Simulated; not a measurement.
Calculated with an electronic-structure code (gas phase, PBE0-D4/def2-TZVP geometries, no zero-point term in ΔE). CCSD(T)/CBS is the MP2 limit (def2-TZVPP, def2-QZVPP) plus CCSD(T) − MP2 in def2-TZVPP, frozen cores. This one scheme is used for every species. DFT in def2-TZVPP. B3LYP here is the variant with VWN-RPA as its local correlation; programs differ in this. One conformer a species, not always the lowest.

`CC[SiH2]CC` + `SCCS` → `CSCCS` + `CC[SiH2]C`  (substitution at a C–C bond)

```json
{"level": "PBE-D4", "ΔE (kJ/mol)": "-10.4", "difference from CCSD(T)/CBS": "-3.6"}
{"level": "r2SCAN-D4", "ΔE (kJ/mol)": "-10.1", "difference from CCSD(T)/CBS": "-3.3"}
{"level": "B3LYP-D4", "ΔE (kJ/mol)": "-8.2", "difference from CCSD(T)/CBS": "-1.4"}
{"level": "ωB97X-V", "ΔE (kJ/mol)": "-6.7", "difference from CCSD(T)/CBS": "0.1"}
{"level": "B2PLYP", "ΔE (kJ/mol)": "-8.0", "difference from CCSD(T)/CBS": "-1.2"}
{"level": "PBE", "ΔE (kJ/mol)": "-10.4", "difference from CCSD(T)/CBS": "-3.6"}
{"level": "r2SCAN", "ΔE (kJ/mol)": "-10.2", "difference from CCSD(T)/CBS": "-3.4"}
{"level": "PBE0", "ΔE (kJ/mol)": "-8.6", "difference from CCSD(T)/CBS": "-1.8"}
{"level": "SCS-MP2/def2-TZVPP", "ΔE (kJ/mol)": "-5.8", "difference from CCSD(T)/CBS": "1.0"}
{"level": "CCSD/def2-TZVPP", "ΔE (kJ/mol)": "-2.9", "difference from CCSD(T)/CBS": "3.9"}
{"level": "CCSD(T)/def2-TZVPP", "ΔE (kJ/mol)": "-4.4", "difference from CCSD(T)/CBS": "2.4"}
{"level": "HF/def2-QZVPP", "ΔE (kJ/mol)": "-2.5", "difference from CCSD(T)/CBS": "4.3"}
{"level": "MP2/def2-QZVPP", "ΔE (kJ/mol)": "-9.1", "difference from CCSD(T)/CBS": "-2.3"}
{"level": "SCS-MP2/def2-QZVPP", "ΔE (kJ/mol)": "-7.2", "difference from CCSD(T)/CBS": "-0.4"}
{"level": "HF/CBS(def2)", "ΔE (kJ/mol)": "-2.6", "difference from CCSD(T)/CBS": "4.2"}
{"level": "MP2/CBS(def2)", "ΔE (kJ/mol)": "-10.0", "difference from CCSD(T)/CBS": "-3.2"}
{"level": "CCSD(T)/CBS", "ΔE (kJ/mol)": "-6.8", "difference from CCSD(T)/CBS": "0"}
```

Largest T1 diagnostic among the species: 0.010.

CCSD(T)/CBS has its own doubt, a few kJ/mol and more with outer-core shells, so smaller differences from it don't rank the levels.

Wall times of runs on species here (10 to 17 atoms): PBE-D4/def2-TZVPP single point (4 runs), 1.5 to 3.7 s each on 2 to 4 threads; r2SCAN-D4/def2-TZVPP single point (4 runs), 2.3 to 7.5 s each on 2 to 4 threads; wB97X-V/def2-TZVPP single point (4 runs), 4 to 12 s each on 2 to 4 threads; MP2/def2-QZVPP single point (3 runs), 13 to 49 s each on 4 threads; CCSD(T)/def2-QZVPP single point, 30 s on one NVIDIA H100 GPU, with 2 threads; PBE0-D4/def2-TZVP vibrational analysis (2 runs), 1.7 to 1.9 min each on 4 threads. They ran on various AMD EPYC, Arm Neoverse and Intel Xeon processors. The hosts and some GPUs were shared with other jobs. The program was a development build.
